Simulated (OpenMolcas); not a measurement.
# doublet BH+: a chain of runs

Aim: a series of 9 runs (ROHF/6-31G, CASSCF(3,5)/6-31G, CASPT2(3,5)/6-31G, CASPT2[IPEA 0](3,5)/6-31G, SC-NEVPT2(3,5)/6-31G, PC-NEVPT2(3,5)/6-31G, MC-PDFT[tPBE](3,5)/6-31G, MRCI(3,5)/6-31G, and more) of doublet BH+. 

The calculation is run with OpenMolcas 26.06.

1 further run of the same task is left out (set aside as unsound or not needed).

## Step 1: The structure to begin with

BH+: 2 atoms, total charge +1, spin state doublet. As SMILES of the parent species, `[BH]`. The bond length is the one measured for the parent species. That shape belongs to the parent species and isn't relaxed for this state.

Bond lengths: B1–H2 1.232 Å.

## Step 2: A single-point energy at ROHF/6-31G (run 1)

File step1.input:

```
&GATEWAY
BASLIB = $CurrDir
COORD
2
bohr
B      0.00000000     0.00000000     0.00000000
H      0.00000000     0.00000000     2.32889848
BASIS = 6-31G
GROUP = NoSym
&SEWARD
&SCF
UHF
CHARGE = 1
SPIN = 2
PRORBITALS = 1 1
&RASSCF
FILEORB = $Project.UnaOrb
SPIN = 2
NACTEL = 1 0 0
INACTIVE = 2
RAS2 = 1
OUTORBITALS = Canonical
ORBLISTING = Nothing
```

The basis set 6-31G is read from a file made from the Basis Set Exchange's data (not shown).

The run is started by

```
export MOLCAS_MEM=1860
pymolcas step1.input > step1.log
```

Output:

```text
--- Start Module: gateway ---
[...]
--- Stop Module: gateway /rc=_RC_ALL_IS_WELL_ ---
[...]
      Basis functions           11
[...]
--- Start Module: scf ---
[...]
       Convergence after  12 Iterations
[...]
::    Total SCF energy                                -24.8080261756
[...]
      Total spin, S                                     0.5025892392
[...]
--- Stop Module: scf /rc=_RC_ALL_IS_WELL_ ---
--- Start Module: rasscf ---
[...]
      Number of active orbitals                  1
[...]
      Spin quantum number                      0.5
[...]
      Active orbitals                            1
[...]
      Number of CSFs                             1
[...]
      Number of root(s) required                 1
[...]
      Convergence after  7 iterations
[...]
      printout of CI-coefficients larger than  0.05 for root  1
      energy=     -24.806782
      conf/sym  1     Coeff  Weight
             1  u   1.00000 1.00000
      Natural orbitals and occupation numbers for root  1
      sym 1:   1.000000
      ************************************************************************************************************************
      *                                                    Final results                                                     *
[...]
::    RASSCF root number  1 Total energy:    -24.80678156
[...]
      Total electronic charge=    5.000000
      Total            charge=    1.000000
[...]
      Dipole Moment (debye):
      Origin of the operator (angstrom)=    0.0000    0.0000    0.1034
                   X=  9.3923E-16               Y=  1.8189E-16               Z=  3.0952E-01           Total=  3.0952E-01
      Center of Charge (angstrom)
[...]
--- Stop Module: rasscf /rc=_RC_ALL_IS_WELL_ ---
[...]
```

Wall time 3 s (1 thread of Intel Xeon Platinum 8259CL at 2.50GHz (Skylake/Cascade Lake), shared host); peak memory 0.37 GiB.

## Step 3: The energy at CASSCF(3,5)/6-31G (run 2)

File step2.input:

```
* BH CASSCF
>>> EXPORT MOLCAS_PRINT=2

&GATEWAY
 BasLib=$CurrDir
 Coord
 2
 bohr
 B      0.00000000     0.00000000     0.00000000
 H      0.00000000     0.00000000     2.32889848
 Basis=6-31G
 Group=NoSym

&SEWARD

&RASSCF
 FileOrb=$CurrDir/step1.RasOrb
 Spin=2
 Nactel=3 0 0
 Inactive=1
 Ras2=5
 OrbListing=Nothing
 OrbAppear=Compact
```

The basis set 6-31G is read from a file made from the Basis Set Exchange's data (not shown).

The run is started by

```
export MOLCAS_MEM=1860
pymolcas step2.input > step2.log
```

Output:

```text
--- Start Module: gateway ---
[...]
--- Stop Module: gateway /rc=_RC_ALL_IS_WELL_ ---
--- Start Module: seward ---
[...]
      Basis functions           11
--- Stop Module: seward /rc=_RC_ALL_IS_WELL_ ---
--- Start Module: rasscf ---
[...]
      Number of active orbitals                  5
[...]
      Spin quantum number                      0.5
[...]
      Active orbitals                            5
[...]
      Number of CSFs                            40
[...]
      Number of root(s) required                 1
[...]
      Convergence after  9 iterations
[...]
      printout of CI-coefficients larger than  0.05 for root  1
      energy=     -24.838139
      conf/sym  11111     Coeff  Weight
             1  2u000  -0.98277 0.96584
             7  u0200  -0.07744 0.00600
             8  0u200  -0.06715 0.00451
            12  ud00u   0.05706 0.00326
            27  u0020  -0.07744 0.00600
            31  0u020  -0.06715 0.00451
[...]
      Natural orbitals and occupation numbers for root  1
      sym 1:   1.949819   0.987396   0.021404   0.021404   0.019976
      ************************************************************************************************************************
      *                                                    Final results                                                     *
[...]
::    RASSCF root number  1 Total energy:    -24.83813936
[...]
      Total electronic charge=    5.000000
      Total            charge=    1.000000
[...]
      Dipole Moment (debye):
      Origin of the operator (angstrom)=    0.0000    0.0000    0.1034
                   X= -1.1518E-14               Y= -1.1994E-14               Z=  3.9778E-01           Total=  3.9778E-01
      Center of Charge (angstrom)
[...]
--- Stop Module: rasscf /rc=_RC_ALL_IS_WELL_ ---
[...]
```

It took 2.3 s on 1 thread of Intel Xeon Platinum 8259CL at 2.50GHz (Skylake/Cascade Lake), shared host; peak memory 0.37 GiB.

Runs 3 to 7 aren't shown in full; the table further down has their settings and results.

## Step 4: A single-point energy at MRCI(3,5)/6-31G (run 8)

File step8.inp:

```
>>> EXPORT MOLCAS_PRINT=2

&GATEWAY
  BasLib
  $CurrDir
  Coord
  2
  bohr
  B      0.00000000     0.00000000     0.00000000
  H      0.00000000     0.00000000     2.32889848
  Basis
  6-31G
  Group
  NoSym

&SEWARD

&RASSCF
  FileOrb
  $CurrDir/step2.RasOrb
  Spin
  2
  Nactel
  3 0 0
  Inactive
  1
  Ras2
  5
  OrbListing
  Nothing
  OrbAppear
  Compact

&MOTRA
  LumOrb
  Frozen
  1

&GUGA
  Electrons
  3
  Spin
  2
  Inactive
  0
  Active
  5
  CIAll
  1

&MRCI
  SDCI
```

The basis set 6-31G is read from a file made from the Basis Set Exchange's data (not shown).

The run is started by

```
export MOLCAS_MEM=1860
pymolcas step8.inp > step8.log
```

Output:

```text
--- Start Module: gateway ---
[...]
      Basis functions           11
[...]
      Number of active orbitals                  5
[...]
      Spin quantum number                      0.5
[...]
      Active orbitals                            5
[...]
      Number of CSFs                            40
[...]
      Number of root(s) required                 1
[...]
      Convergence after  4 iterations
[...]
      printout of CI-coefficients larger than  0.05 for root  1
      energy=     -24.838139
      conf/sym  11111     Coeff  Weight
             1  2u000  -0.98277 0.96584
             7  u0200  -0.07744 0.00600
             8  0u200  -0.06715 0.00451
            12  ud00u   0.05706 0.00326
            27  u0020  -0.07744 0.00600
            31  0u020  -0.06715 0.00451
[...]
      Natural orbitals and occupation numbers for root  1
      sym 1:   1.949819   0.987396   0.021404   0.021404   0.019976
      ************************************************************************************************************************
      *                                                    Final results                                                     *
[...]
::    RASSCF root number  1 Total energy:    -24.83813936
[...]
      Dipole Moment (debye):
      Origin of the operator (angstrom)=    0.0000    0.0000    0.1034
                   X= -2.2383E-16               Y= -1.8094E-15               Z=  3.9778E-01           Total=  3.9778E-01
      Center of Charge (angstrom)
[...]
--- Start Module: guga ---
[...]
       (But an ACPF correction will be computed)
       USE THE DEFAULT ACPF G-VALUE GFAC=  0.66666666666666663
[...]
                      CI ENERGY:   -24.84262510
[...]
                ACPF CORRECTION:    -0.00000416
[...]
     ACPF CORRECTION:     -0.00000416
[...]
  CI State   1     Total energy:    -24.84262510     QDav:     -0.00001252     QACPF:     -0.00000416
[...]
```

Run time: 2.4 s. Hardware: 1 thread of Intel Xeon Platinum 8259CL at 2.50GHz (Skylake/Cascade Lake), shared host; peak memory 0.37 GiB.

## Step 5: A single-point energy at MRACPF(3,5)/6-31G (run 9)

File step9.input:

```
* BH MR-ACPF

&GATEWAY
 BasLib=$CurrDir
 Coord
 2
 bohr
 B      0.00000000     0.00000000     0.00000000
 H      0.00000000     0.00000000     2.32889848
 Basis=6-31G
 Group=NoSym

&SEWARD

&RASSCF
 FileOrb=$CurrDir/step2.RasOrb
 Spin=2
 Nactel=3 0 0
 Inactive=1
 Ras2=5
 OrbListing=Nothing
 OrbAppear=Compact

&MOTRA
 LumOrb
 Frozen=1

&GUGA
 Electrons=3
 Spin=2
 Inactive=0
 Active=5
 CIAll=1

&MRCI
 ACPF
```

The basis set 6-31G is read from a file made from the Basis Set Exchange's data (not shown).

The run is started by

```
export MOLCAS_MEM=1860
pymolcas step9.input > step9.log
```

Output:

```text
--- Start Module: gateway ---
[...]
      Basis functions           11
[...]
      Number of active orbitals                  5
[...]
      Spin quantum number                      0.5
[...]
      Active orbitals                            5
[...]
      Number of CSFs                            40
[...]
      Number of root(s) required                 1
[...]
      Convergence after  4 iterations
[...]
      printout of CI-coefficients larger than  0.05 for root  1
      energy=     -24.838139
      conf/sym  11111     Coeff  Weight
             1  2u000  -0.98277 0.96584
             7  u0200  -0.07744 0.00600
             8  0u200  -0.06715 0.00451
            12  ud00u   0.05706 0.00326
            27  u0020  -0.07744 0.00600
            31  0u020  -0.06715 0.00451
[...]
      Natural orbitals and occupation numbers for root  1
      sym 1:   1.949819   0.987396   0.021404   0.021404   0.019976
      ************************************************************************************************************************
      *                                                    Final results                                                     *
[...]
::    RASSCF root number  1 Total energy:    -24.83813936
[...]
      Dipole Moment (debye):
      Origin of the operator (angstrom)=    0.0000    0.0000    0.1034
                   X= -2.2383E-16               Y= -1.8094E-15               Z=  3.9778E-01           Total=  3.9778E-01
      Center of Charge (angstrom)
[...]
       USE THE DEFAULT ACPF G-VALUE GFAC=  0.66666666666666663
[...]
    MR ACPF CALCULATION.
[...]
            REFERENCE CI ENERGY:   -24.83813936
[...]
        ACPF CORRELATION ENERGY:    -0.00448992
                    ACPF ENERGY:   -24.84262927
[...]
      Total electronic charge=    5.000000
      Total            charge=    1.000000
[...]
  ACPF State   1     Total energy:    -24.84262927
[...]
```

Wall time 2.4 s (1 thread of Intel Xeon Platinum 8259CL at 2.50GHz (Skylake/Cascade Lake), shared host); peak memory 0.37 GiB.

## Step 6: All runs side by side

| run | level | active rule | inactive | energy (Eh) | wall time |
| --- | --- | --- | --- | --- | --- |
| 1 | ROHF/6-31G | – | – | -24.806782 | 3 s |
| 2 | CASSCF(3,5)/6-31G | full valence | 1 | -24.838139 | 2.3 s |
| 3 | CASPT2(3,5)/6-31G | full valence | 1 | -24.841542 | 2.2 s |
| 4 | CASPT2[IPEA 0](3,5)/6-31G | full valence | 1 | -24.841763 | 2.2 s |
| 5 | SC-NEVPT2(3,5)/6-31G | full valence | 1 | -24.841076 | 2.3 s |
| 6 | PC-NEVPT2(3,5)/6-31G | full valence | 1 | -24.841127 | 2.3 s |
| 7 | MC-PDFT[tPBE](3,5)/6-31G | full valence | 1 | -24.881624 | 2.5 s |
| 8 | MRCI(3,5)/6-31G | full valence | 1 | -24.842625 | 2.4 s |
| 9 | MRACPF(3,5)/6-31G | full valence | 1 | -24.842629 | 2.4 s |

## Step 7: Outcome

| quantity | value |
| --- | --- |
| run 9, MRACPF(3,5)/6-31G: total energy | -24.84263 Eh |

In words: Below the ROHF energy at the same shape and in the same basis (6-31G): CASSCF(3,5) -31.4 mEh; CASPT2(3,5) -34.8 mEh; CASPT2[IPEA 0](3,5) -35.0 mEh; SC-NEVPT2(3,5) -34.3 mEh; PC-NEVPT2(3,5) -34.3 mEh; MRCI(3,5) -35.8 mEh. Active-space methods hold only the correlation inside their space unless a perturbation or CI step follows. All runs together took 22 s, the longest 3 s.
